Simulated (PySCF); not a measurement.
Isomers of C3H6O. Isolated molecules, 0 K electronic values unless said otherwise. One relaxed conformer stands for each flexible species; it need not be the lowest. Strings in code marks are SMILES.

Computed with PBE-D3(BJ)/def2-TZVP // B3LYP-D3(BJ)/def2-TZVP in PySCF. Excitations are Tamm–Dancoff values on a coarser integration grid. The basis has no diffuse functions, so Rydberg states are missing or too high.

| species | T1 excitation (TDA) (eV) | S1 excitation (TDA) (eV) | S1 oscillator strength |
|---|---|---|---|
| `CC(C)=O` | 3.70 | 4.33 | [?] |
| `C1COC1` | 5.90 | 6.15 | 0.017 |
| `C/C=C/O` (C–C–O–H torsion 180°) | [?] | 5.25 | [?] |
| `C/C=C\O` (C–C–O–H torsion 0°) | 4.42 | 5.24 | [?] |
| `C=COC` (C–C–O–C torsion 0°) | 4.51 | 6.35 | 0.034 |
| `OC1CC1` (H–O–C–C torsion 37°) | 5.80 | [?] | 0.011 |
| `C[C@H]1OC1` | 6.78 | 6.94 | 0.013 |

Task: Some entries are withheld; supply them.

Result: 
- `CC(C)=O`, S1 oscillator strength: 0.000
- `C/C=C/O` (C–C–O–H torsion 180°), T1 excitation (TDA) (eV): 4.25
- `C/C=C/O` (C–C–O–H torsion 180°), S1 oscillator strength: 0.000
- `C/C=C\O` (C–C–O–H torsion 0°), S1 oscillator strength: 0.000
- `OC1CC1` (H–O–C–C torsion 37°), S1 excitation (TDA) (eV): 6.03
